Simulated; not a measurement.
**The pair F₂···Cl₂: a pair, distance and turn**

How does the energy of the pair F₂···Cl₂ change over two coordinates at once? A grid of runs gives the map.

Computed with an electronic-structure code. Level: RKS SPW92 (LDA)/def2-SVPD.

### Step 1. Where the work starts

4 atoms, charge 0, spin multiplicity 1.

Atoms are counted from 1 here; the program's logs count them from 0.

Bond lengths: F1–F2 1.415 Å, Cl3–Cl4 2.060 Å.

Coordinates:

```xyz
4

F    -0.35714   -0.61572   -1.70989
F     0.56232    0.46009   -1.72099
Cl    0.63636   -0.63529    1.79805
Cl   -0.84154    0.79083    1.63283
```

### Step 2. Relaxing the molecule

input.yaml

```yaml
crystal:
  periodic: [false, false, false]
  atoms:
    - { symbol: F, position_ang: [-0.357145, -0.615722, -1.709889] }
    - { symbol: F, position_ang: [0.562317, 0.460091, -1.720987] }
    - { symbol: Cl, position_ang: [0.636365, -0.635294, 1.798047] }
    - { symbol: Cl, position_ang: [-0.841537, 0.790825, 1.632829] }
basis:
  gaussian: { orbitals: def2-SVPD }
hamiltonian:
  xc: lda
output:
  forces: true
relax:
  f_tol: 0.003
  max_steps: 120
```

On the command line:

```sh
$ dft run input.yaml --threads 1 --pin off --max-ram 2560MiB --backend cpu --events-out ev --progress --plain --runs-dir out
```

Log (excerpt; [...] marks lines left out):

```text
Warning: RAYON_NUM_THREADS=1 ignored (pool sized by the plan → 1); use --threads N
[...]
Functional definition: SPW92
[...]
922 factors; their error is unknown
[...]
mean field -30346.11218402 eV, -1115.1990534292 hartree, gradient 4.5e-5 eV, S^2 0.000000; 2 other end points of the search recorded, 0 dependent functions left out
[...]
reference -30346.11223391 eV, -1115.1990552625 hartree; 26, 26 occupied and 74, 74 virtual orbitals, 922 factors
relax step   1: F+E_penalty+E_count = -30346.11218402 eV  Δ(F+E_penalty+E_count) = +0.000e0 eV  max|allowed force component| = 8.118e-1 eV/Å  Δτ_max = 0.0000 Å  (56 SCF iters, accepted)
[...]
relax step   3: F+E_penalty+E_count = -30346.15780628 eV  Δ(F+E_penalty+E_count) = +4.778e-3 eV  max|allowed force component| = 1.061e-1 eV/Å  Δτ_max = 0.1960 Å  (29 SCF iters, rejected (line search))
[...]
relax step   5: F+E_penalty+E_count = -30346.17362143 eV  Δ(F+E_penalty+E_count) = +1.376e-5 eV  max|allowed force component| = 6.615e-2 eV/Å  Δτ_max = 0.0183 Å  (29 SCF iters, rejected (line search))
[...]
relax step   7: F+E_penalty+E_count = -30346.17375900 eV  Δ(F+E_penalty+E_count) = -4.465e-5 eV  max|allowed force component| = 1.540e-2 eV/Å  Δτ_max = 0.0149 Å  (29 SCF iters, accepted)
[...]
relax step   9: F+E_penalty+E_count = -30346.17376820 eV  Δ(F+E_penalty+E_count) = -9.198e-6 eV  max|allowed force component| = 4.708e-4 eV/Å  Δτ_max = 0.0019 Å  (32 SCF iters, accepted)
[...]
relax step  10: F+E_penalty+E_count = -30346.17377024 eV  Δ(F+E_penalty+E_count) = -2.038e-6 eV  max|allowed force component| = 2.732e-4 eV/Å  Δτ_max = 0.0030 Å  (28 SCF iters, accepted)
922 factors; their error is unknown
[...]
mean field -30346.17377024 eV, -1115.2013166808 hartree, gradient 2.6e-5 eV, S^2 0.000000; 1 other end points of the search recorded, 0 dependent functions left out
[...]
reference -30346.17381793 eV, -1115.2013184336 hartree; 26, 26 occupied and 74, 74 virtual orbitals, 922 factors
Total energy: -30346.17381793 eV, -1115.2013184336 hartree
Atom 0 at    -0.384451    -0.575600    -1.436530 Å, force     0.000154     0.000273    -0.000011 eV/Å
Atom 1 at     0.555748     0.440539    -1.428333 Å, force    -0.000172    -0.000268     0.000030 eV/Å
Atom 2 at     0.655169    -0.621017     1.509139 Å, force     0.000066     0.000006     0.000015 eV/Å
Atom 3 at    -0.826466     0.755979     1.355724 Å, force    -0.000048    -0.000011    -0.000034 eV/Å
Dipole moment:     0.000768    -0.000607    -0.012867 e Å
```

It took 24 s on 1 thread of Arm Neoverse N1, shared host; peak memory 0.12 GiB.

Relaxation path: (the energy doesn't fall at every step)

```
step  energy from step 1 (eV)  largest force component (eV/Å)
   1                   0.0000                          0.8118
   2                  -0.0504                          0.3602
   3                  -0.0456                          0.1061
   4                  -0.0615                          0.0185
   5                  -0.0614                          0.0662
   6                  -0.0615                          0.0039
   7                  -0.0616                          0.0154
   8                  -0.0613                          0.0978
   9                  -0.0616                          0.0005
  10                  -0.0616                          0.0003
```

Distances of close pairs at the start and the end, largest changes first:

```
   bond  before (Å)  after (Å)  change (Å)
Cl3–Cl4       2.060      2.029      -0.032
  F1–F2       1.415      1.384      -0.031
```

### Step 3. The part Cl₂ alone, at the geometry typed

input.yaml

```yaml
crystal:
  periodic: [false, false, false]
  atoms:
    - { symbol: Cl, position_ang: [0.655169, -0.621017, 1.509139] }
    - { symbol: Cl, position_ang: [-0.826466, 0.755979, 1.355724] }
basis:
  gaussian: { orbitals: def2-SVPD }
hamiltonian:
  xc: lda
output:
  forces: true
```

On the command line:

```sh
$ dft run input.yaml --threads 1 --pin off --max-ram 2560MiB --backend cpu --events-out ev --progress --plain --runs-dir out
```

Log:

```text
Warning: RAYON_NUM_THREADS=1 ignored (pool sized by the plan → 1); use --threads N
Engine: dft, aarch64-unknown-linux-gnu
[... 1 set-up line as earlier in the session ...]
  exchange = slater_x
  correlation = pw_c
552 factors; their error is unknown
mean field evaluation 1: about -24955.4905 eV, gradient 6.6e0 eV
mean field evaluation 2: about -24955.5766 eV, gradient 3.9e0 eV
mean field evaluation 4: about -24955.6135 eV, gradient 2.4e-1 eV
mean field evaluation 8: about -24955.5944 eV, gradient 2.9e-4 eV
mean field -24955.59440108 eV, -917.1011787302 hartree, gradient 3.3e-6 eV, S^2 0.000000; 0 other end points of the search recorded, 0 dependent functions left out
the calculation of the forces begins
reference -24955.59443935 eV, -917.1011801365 hartree; 17, 17 occupied and 37, 37 virtual orbitals, 552 factors
Total energy: -24955.59443935 eV, -917.1011801365 hartree
Atom 0 at     0.655169    -0.621017     1.509139 Å, force     0.019292    -0.017929     0.001998 eV/Å
Atom 1 at    -0.826466     0.755979     1.355724 Å, force    -0.019292     0.017929    -0.001998 eV/Å
Dipole moment:     0.000000     0.000000    -0.000000 e Å
```

It took 0.77 s on 1 thread of Arm Neoverse N1, shared host; peak memory 0.084 GiB.

### Step 4. The part F₂ alone, at the geometry typed

input.yaml

```yaml
crystal:
  periodic: [false, false, false]
  atoms:
    - { symbol: F, position_ang: [-0.384451, -0.5756, -1.43653] }
    - { symbol: F, position_ang: [0.555748, 0.440539, -1.428333] }
basis:
  gaussian: { orbitals: def2-SVPD }
hamiltonian:
  xc: lda
output:
  forces: true
```

On the command line:

```sh
$ dft run input.yaml --threads 1 --pin off --max-ram 2560MiB --backend cpu --events-out ev --progress --plain --runs-dir out
```

Log:

```text
Warning: RAYON_NUM_THREADS=1 ignored (pool sized by the plan → 1); use --threads N
[... 4 set-up lines as earlier in the session ...]
370 factors; their error is unknown
mean field evaluation 1: about -5390.2447 eV, gradient 1.4e1 eV
mean field evaluation 2: about -5390.3832 eV, gradient 9.2e0 eV
mean field evaluation 4: about -5390.5046 eV, gradient 6.3e-1 eV
mean field evaluation 8: about -5390.4815 eV, gradient 3.2e-3 eV
mean field -5390.48148968 eV, -198.0965409460 hartree, gradient 2.9e-5 eV, S^2 0.000000; 0 other end points of the search recorded, 0 dependent functions left out
the calculation of the forces begins
reference -5390.48152224 eV, -198.0965421427 hartree; 9, 9 occupied and 37, 37 virtual orbitals, 370 factors
Total energy: -5390.48152224 eV, -198.0965421427 hartree
Atom 0 at    -0.384451    -0.575600    -1.436530 Å, force    -0.005737    -0.006200    -0.000050 eV/Å
Atom 1 at     0.555748     0.440539    -1.428333 Å, force     0.005737     0.006200     0.000050 eV/Å
Dipole moment:     0.000000    -0.000000     0.000000 e Å
```

It took 0.42 s on 1 thread of Arm Neoverse N1, shared host; peak memory 0.069 GiB.

### Step 5. The grid

First coordinate, distance Cl3···F1: 15 values from 2.624 to 4.624 Å. Second coordinate, turn of F1, F2 about its own atom F1: 15 values from −180 to 156 °, periodic.

Nothing else is relaxed (both partners rigid). Energies count from the two partners far apart, frozen as in the relaxed pair, each in its own basis (no counterpoise correction). Points are written as (first, second).

Below, 3 of the grid's runs; all are launched alike.

### Step 6. The run at (3.538 Å, −108°)

input.yaml

```yaml
crystal:
  periodic: [false, false, false]
  atoms:
    - { symbol: F, position_ang: [-0.522196, -0.569583, -1.826818] }
    - { symbol: F, position_ang: [0.151896, 0.560952, -2.255853] }
    - { symbol: Cl, position_ang: [0.655169, -0.621017, 1.509139] }
    - { symbol: Cl, position_ang: [-0.826466, 0.755979, 1.355724] }
basis:
  gaussian: { orbitals: def2-SVPD }
hamiltonian:
  xc: lda
output:
  forces: true
```

On the command line:

```sh
$ dft run input.yaml --threads 1 --pin off --max-ram 2560MiB --backend cpu --events-out ev --progress --plain --runs-dir out
```

Log (excerpt; [...] marks lines left out):

```text
Warning: RAYON_NUM_THREADS=1 ignored (pool sized by the plan → 1); use --threads N
[...]
[... 1 set-up line as earlier in the session ...]
[...]
922 factors; their error is unknown
[...]
mean field -30346.13668638 eV, -1115.1999538742 hartree, gradient 3.5e-5 eV, S^2 0.000000; 0 other end points of the search recorded, 0 dependent functions left out
[...]
reference -30346.13673644 eV, -1115.1999557140 hartree; 26, 26 occupied and 74, 74 virtual orbitals, 922 factors
Total energy: -30346.13673644 eV, -1115.1999557140 hartree
Atom 0 at    -0.522196    -0.569583    -1.826818 Å, force    -0.003620    -0.008605     0.049133 eV/Å
Atom 1 at     0.151896     0.560952    -2.255853 Å, force     0.006120     0.014658     0.021006 eV/Å
Atom 2 at     0.655169    -0.621017     1.509139 Å, force     0.014399    -0.018861    -0.029614 eV/Å
Atom 3 at    -0.826466     0.755979     1.355724 Å, force    -0.016899     0.012807    -0.040526 eV/Å
Dipole moment:     0.000133     0.000184     0.000947 e Å
```

Run time: 2 s. Hardware: 1 thread of Arm Neoverse N1, shared host; peak memory 0.11 GiB.

That is −5.9 kJ/mol from the zero.

### Step 7. The run at (3.702 Å, 108°)

input.yaml

```yaml
crystal:
  periodic: [false, false, false]
  atoms:
    - { symbol: F, position_ang: [-0.576771, -0.567199, -1.981452] }
    - { symbol: F, position_ang: [0.548108, 0.145825, -2.35937] }
    - { symbol: Cl, position_ang: [0.655169, -0.621017, 1.509139] }
    - { symbol: Cl, position_ang: [-0.826466, 0.755979, 1.355724] }
basis:
  gaussian: { orbitals: def2-SVPD }
hamiltonian:
  xc: lda
output:
  forces: true
```

On the command line:

```sh
$ dft run input.yaml --threads 1 --pin off --max-ram 2560MiB --backend cpu --events-out ev --progress --plain --runs-dir out
```

Log (excerpt; [...] marks lines left out):

```text
Warning: RAYON_NUM_THREADS=1 ignored (pool sized by the plan → 1); use --threads N
[...]
[... 1 set-up line as earlier in the session ...]
[...]
922 factors; their error is unknown
[...]
mean field -30346.12664081 eV, -1115.1995847064 hartree, gradient 3.3e-5 eV, S^2 0.000000; 0 other end points of the search recorded, 0 dependent functions left out
[...]
reference -30346.12669141 eV, -1115.1995865658 hartree; 26, 26 occupied and 74, 74 virtual orbitals, 922 factors
Total energy: -30346.12669141 eV, -1115.1995865658 hartree
Atom 0 at    -0.576771    -0.567199    -1.981452 Å, force    -0.011621    -0.002443     0.044601 eV/Å
Atom 1 at     0.548108     0.145825    -2.359370 Å, force     0.013072     0.009365     0.018622 eV/Å
Atom 2 at     0.655169    -0.621017     1.509139 Å, force     0.018292    -0.020283    -0.029502 eV/Å
Atom 3 at    -0.826466     0.755979     1.355724 Å, force    -0.019744     0.013360    -0.033721 eV/Å
Dipole moment:     0.000342     0.000334     0.002201 e Å
```

It took 1.9 s on 1 thread of Arm Neoverse N1, shared host; peak memory 0.11 GiB.

That is −4.9 kJ/mol from the zero.

### Step 8. The run at (3.097 Å, −12°)

input.yaml

```yaml
crystal:
  periodic: [false, false, false]
  atoms:
    - { symbol: F, position_ang: [-0.375441, -0.575994, -1.411002] }
    - { symbol: F, position_ang: [0.514804, 0.484206, -1.415265] }
    - { symbol: Cl, position_ang: [0.655169, -0.621017, 1.509139] }
    - { symbol: Cl, position_ang: [-0.826466, 0.755979, 1.355724] }
basis:
  gaussian: { orbitals: def2-SVPD }
hamiltonian:
  xc: lda
output:
  forces: true
```

On the command line:

```sh
$ dft run input.yaml --threads 1 --pin off --max-ram 2560MiB --backend cpu --events-out ev --progress --plain --runs-dir out
```

Log (excerpt; [...] marks lines left out):

```text
Warning: RAYON_NUM_THREADS=1 ignored (pool sized by the plan → 1); use --threads N
[...]
[... 1 set-up line as earlier in the session ...]
[...]
922 factors; their error is unknown
[...]
mean field -30346.17347862 eV, -1115.2013059643 hartree, gradient 3.8e-5 eV, S^2 0.000000; 0 other end points of the search recorded, 0 dependent functions left out
[...]
reference -30346.17352620 eV, -1115.2013077127 hartree; 26, 26 occupied and 74, 74 virtual orbitals, 922 factors
Total energy: -30346.17352620 eV, -1115.2013077127 hartree
Atom 0 at    -0.375441    -0.575994    -1.411002 Å, force    -0.000633     0.000332    -0.009493 eV/Å
Atom 1 at     0.514804     0.484206    -1.415265 Å, force     0.002998    -0.003448    -0.005802 eV/Å
Atom 2 at     0.655169    -0.621017     1.509139 Å, force     0.000088     0.002957     0.003726 eV/Å
Atom 3 at    -0.826466     0.755979     1.355724 Å, force    -0.002453     0.000159     0.011569 eV/Å
Dipole moment:     0.000696    -0.000637    -0.013978 e Å
```

Wall time 2.1 s (1 thread of Arm Neoverse N1, shared host); peak memory 0.11 GiB.

On the map this point reads −9.4 kJ/mol.

### Step 9. The map

225 points were computed. Energies in kJ/mol, from the two partners far apart, frozen as in the relaxed pair, each in its own basis (no counterpoise correction):

```tsv
turn of F1, F2 about its own atom F1 (°) ↓, distance Cl3···F1 (Å) →	2.624	2.674	2.755	2.856	2.970	3.097	3.235	3.382	3.538	3.702	3.873	4.051	4.236	4.427	4.624
156	1.6	−1.2	−4.5	−6.8	−7.8	−7.9	−7.3	−6.4	−5.4	−4.5	−3.6	−2.9	−2.2	−1.7	−1.2
132	1.6	−1.3	−4.6	−7.0	−8.1	−8.1	−7.5	−6.6	−5.6	−4.7	−3.8	−3.0	−2.3	−1.7	−1.3
108	1.8	−1.2	−4.7	−7.2	−8.4	−8.5	−7.9	−6.9	−5.9	−4.9	−4.0	−3.1	−2.4	−1.8	−1.3
84	2.7	−0.6	−4.5	−7.3	−8.6	−8.8	−8.3	−7.3	−6.3	−5.2	−4.2	−3.4	−2.6	−2.0	−1.5
60	4.7	0.8	−3.6	−7.0	−8.7	−9.1	−8.7	−7.7	−6.6	−5.6	−4.6	−3.6	−2.8	−2.1	−1.6
36	6.9	2.5	−2.6	−6.5	−8.6	−9.3	−9.0	−8.1	−7.0	−5.9	−4.8	−3.9	−3.0	−2.3	−1.7
12	8.0	3.5	−2.0	−6.2	−8.6	−9.4	−9.2	−8.3	−7.2	−6.1	−5.0	−4.0	−3.1	−2.4	−1.8
−12	7.5	3.0	−2.3	−6.3	−8.6	−9.4	−9.1	−8.3	−7.2	−6.0	−5.0	−4.0	−3.1	−2.4	−1.8
−36	5.6	1.6	−3.2	−6.8	−8.8	−9.3	−8.9	−8.0	−6.9	−5.8	−4.8	−3.8	−3.0	−2.3	−1.7
−60	3.6	0.0	−4.2	−7.2	−8.8	−9.1	−8.6	−7.7	−6.6	−5.5	−4.5	−3.6	−2.8	−2.1	−1.6
−84	2.0	−1.2	−4.8	−7.4	−8.7	−8.8	−8.2	−7.3	−6.2	−5.2	−4.2	−3.3	−2.6	−1.9	−1.4
−108	1.2	−1.7	−5.0	−7.3	−8.4	−8.5	−7.8	−6.9	−5.9	−4.9	−3.9	−3.1	−2.4	−1.8	−1.3
−132	1.1	−1.7	−4.8	−7.1	−8.1	−8.1	−7.5	−6.6	−5.6	−4.6	−3.7	−3.0	−2.3	−1.7	−1.3
−156	1.2	−1.5	−4.6	−6.8	−7.9	−7.9	−7.3	−6.4	−5.4	−4.5	−3.6	−2.9	−2.2	−1.7	−1.2
−180	1.5	−1.3	−4.5	−6.7	−7.8	−7.8	−7.2	−6.3	−5.4	−4.4	−3.6	−2.8	−2.2	−1.7	−1.2
```

On the same grid, largest force on an atom (eV/Å):

| turn of F1, F2 about its own atom F1 (°) ↓, distance Cl3···F1 (Å) → | 2.624 | 2.674 | 2.755 | 2.856 | 2.970 | 3.097 | 3.235 | 3.382 | 3.538 | 3.702 | 3.873 | 4.051 | 4.236 | 4.427 | 4.624 |
| --- | --- | --- | --- | --- | --- | --- | --- | --- | --- | --- | --- | --- | --- | --- | --- |
| 156 | 0.66 | 0.52 | 0.34 | 0.18 | 0.07 | 0.03 | 0.05 | 0.06 | 0.05 | 0.05 | 0.04 | 0.04 | 0.04 | 0.03 | 0.03 |
| 132 | 0.68 | 0.53 | 0.35 | 0.19 | 0.07 | 0.03 | 0.05 | 0.06 | 0.05 | 0.05 | 0.04 | 0.04 | 0.04 | 0.03 | 0.03 |
| 108 | 0.69 | 0.54 | 0.35 | 0.19 | 0.08 | 0.03 | 0.04 | 0.05 | 0.05 | 0.05 | 0.04 | 0.04 | 0.04 | 0.03 | 0.03 |
| 84 | 0.69 | 0.54 | 0.35 | 0.19 | 0.08 | 0.03 | 0.04 | 0.05 | 0.05 | 0.04 | 0.04 | 0.04 | 0.04 | 0.03 | 0.03 |
| 60 | 0.71 | 0.55 | 0.35 | 0.19 | 0.08 | 0.02 | 0.03 | 0.04 | 0.04 | 0.04 | 0.04 | 0.04 | 0.04 | 0.03 | 0.03 |
| 36 | 0.80 | 0.63 | 0.41 | 0.22 | 0.09 | 0.02 | 0.03 | 0.04 | 0.04 | 0.04 | 0.04 | 0.04 | 0.04 | 0.04 | 0.03 |
| 12 | 0.81 | 0.64 | 0.42 | 0.23 | 0.10 | 0.02 | 0.03 | 0.04 | 0.04 | 0.05 | 0.05 | 0.04 | 0.04 | 0.04 | 0.03 |
| −12 | 0.73 | 0.57 | 0.37 | 0.19 | 0.08 | 0.01 | 0.03 | 0.04 | 0.04 | 0.05 | 0.05 | 0.04 | 0.04 | 0.04 | 0.03 |
| −36 | 0.68 | 0.53 | 0.35 | 0.19 | 0.08 | 0.01 | 0.03 | 0.04 | 0.05 | 0.05 | 0.05 | 0.04 | 0.04 | 0.04 | 0.03 |
| −60 | 0.69 | 0.54 | 0.36 | 0.19 | 0.08 | 0.02 | 0.03 | 0.04 | 0.05 | 0.05 | 0.05 | 0.04 | 0.04 | 0.04 | 0.03 |
| −84 | 0.68 | 0.53 | 0.35 | 0.19 | 0.08 | 0.03 | 0.04 | 0.05 | 0.05 | 0.05 | 0.05 | 0.04 | 0.04 | 0.04 | 0.03 |
| −108 | 0.66 | 0.52 | 0.34 | 0.18 | 0.07 | 0.03 | 0.04 | 0.05 | 0.05 | 0.05 | 0.04 | 0.04 | 0.04 | 0.03 | 0.03 |
| −132 | 0.64 | 0.50 | 0.33 | 0.18 | 0.07 | 0.03 | 0.05 | 0.05 | 0.05 | 0.05 | 0.04 | 0.04 | 0.04 | 0.03 | 0.03 |
| −156 | 0.63 | 0.49 | 0.32 | 0.17 | 0.07 | 0.03 | 0.05 | 0.06 | 0.05 | 0.05 | 0.04 | 0.04 | 0.04 | 0.03 | 0.03 |
| −180 | 0.64 | 0.50 | 0.33 | 0.17 | 0.07 | 0.03 | 0.05 | 0.06 | 0.05 | 0.05 | 0.04 | 0.04 | 0.04 | 0.03 | 0.03 |

The dipole moment (D) at each point:

| turn of F1, F2 about its own atom F1 (°) ↓, distance Cl3···F1 (Å) → | 2.624 | 2.674 | 2.755 | 2.856 | 2.970 | 3.097 | 3.235 | 3.382 | 3.538 | 3.702 | 3.873 | 4.051 | 4.236 | 4.427 | 4.624 |
| --- | --- | --- | --- | --- | --- | --- | --- | --- | --- | --- | --- | --- | --- | --- | --- |
| 156 | 0.14 | 0.13 | 0.10 | 0.07 | 0.04 | 0.02 | 0.01 | 0.00 | 0.01 | 0.01 | 0.01 | 0.01 | 0.01 | 0.01 | 0.01 |
| 132 | 0.16 | 0.14 | 0.10 | 0.07 | 0.05 | 0.03 | 0.01 | 0.00 | 0.01 | 0.01 | 0.01 | 0.01 | 0.01 | 0.01 | 0.01 |
| 108 | 0.17 | 0.15 | 0.12 | 0.08 | 0.06 | 0.03 | 0.01 | 0.00 | 0.01 | 0.01 | 0.01 | 0.01 | 0.01 | 0.01 | 0.01 |
| 84 | 0.20 | 0.17 | 0.14 | 0.10 | 0.07 | 0.04 | 0.02 | 0.01 | 0.00 | 0.01 | 0.01 | 0.01 | 0.01 | 0.01 | 0.01 |
| 60 | 0.23 | 0.20 | 0.16 | 0.12 | 0.08 | 0.05 | 0.03 | 0.01 | 0.00 | 0.01 | 0.01 | 0.01 | 0.01 | 0.01 | 0.01 |
| 36 | 0.26 | 0.23 | 0.18 | 0.14 | 0.09 | 0.06 | 0.03 | 0.02 | 0.00 | 0.01 | 0.01 | 0.01 | 0.01 | 0.01 | 0.01 |
| 12 | 0.27 | 0.24 | 0.19 | 0.15 | 0.10 | 0.07 | 0.04 | 0.02 | 0.01 | 0.00 | 0.01 | 0.01 | 0.01 | 0.01 | 0.01 |
| −12 | 0.27 | 0.24 | 0.19 | 0.14 | 0.10 | 0.07 | 0.04 | 0.02 | 0.01 | 0.00 | 0.01 | 0.01 | 0.01 | 0.01 | 0.01 |
| −36 | 0.25 | 0.22 | 0.18 | 0.13 | 0.09 | 0.06 | 0.03 | 0.02 | 0.00 | 0.01 | 0.01 | 0.01 | 0.01 | 0.01 | 0.01 |
| −60 | 0.22 | 0.19 | 0.16 | 0.12 | 0.08 | 0.05 | 0.03 | 0.01 | 0.00 | 0.01 | 0.01 | 0.01 | 0.01 | 0.01 | 0.01 |
| −84 | 0.18 | 0.16 | 0.13 | 0.09 | 0.07 | 0.04 | 0.02 | 0.01 | 0.00 | 0.01 | 0.01 | 0.01 | 0.01 | 0.01 | 0.01 |
| −108 | 0.15 | 0.13 | 0.10 | 0.08 | 0.05 | 0.03 | 0.01 | 0.00 | 0.00 | 0.01 | 0.01 | 0.01 | 0.01 | 0.01 | 0.01 |
| −132 | 0.13 | 0.11 | 0.09 | 0.07 | 0.04 | 0.03 | 0.01 | 0.00 | 0.01 | 0.01 | 0.01 | 0.01 | 0.01 | 0.01 | 0.01 |
| −156 | 0.12 | 0.11 | 0.09 | 0.06 | 0.04 | 0.02 | 0.01 | 0.00 | 0.01 | 0.01 | 0.01 | 0.01 | 0.01 | 0.01 | 0.01 |
| −180 | 0.13 | 0.12 | 0.09 | 0.07 | 0.04 | 0.02 | 0.01 | 0.00 | 0.01 | 0.01 | 0.01 | 0.01 | 0.01 | 0.01 | 0.01 |

Energy (kJ/mol) at eleven even steps along the easiest path on the interpolated surface, from (3.097 Å, −12°): −9.4, −9.3, −9.0, −8.6, −8.1, −7.9, −8.1, −8.5, −9.0, −9.3, −9.4.

### Step 10. Summary of results

| quantity | value |
| --- | --- |
| lowest point | (3.097 Å, −12°), −9.4 kJ/mol |
| highest computed point | (2.624 Å, 12°), 17.4 kJ/mol above the lowest |
| largest force on an atom (eV/Å) | 0.01 at (3.097 Å, −36°) to 0.81 at (2.624 Å, 12°); 0.01 at the lowest point |
| dipole moment (D) | 0.00 at (3.538 Å, −60°) to 0.27 at (2.624 Å, 12°); 0.07 at the lowest point |
| time for the whole task | 8.5 min on 1 thread, shared host |

In words: The lowest computed point is at (3.097 Å, −12°), −9.4 kJ/mol from the two partners far apart, frozen as in the relaxed pair, each in its own basis (no counterpoise correction). The grid is coarse, so the lowest point of the scanned range may lie between grid points; coordinates that were held can hide deeper minima. The grid shows no well of another kind. The highest computed point, (2.624 Å, 12°), lies 17.4 kJ/mol above the lowest. On the interpolated surface the easiest way out of the lowest well to its copy in the next cell or period passes a barrier of about 1.5 kJ/mol. Round the minimum the two coordinates are nearly uncoupled. No counterpoise correction was made, so wells between separate parts tend to come out somewhat too deep.
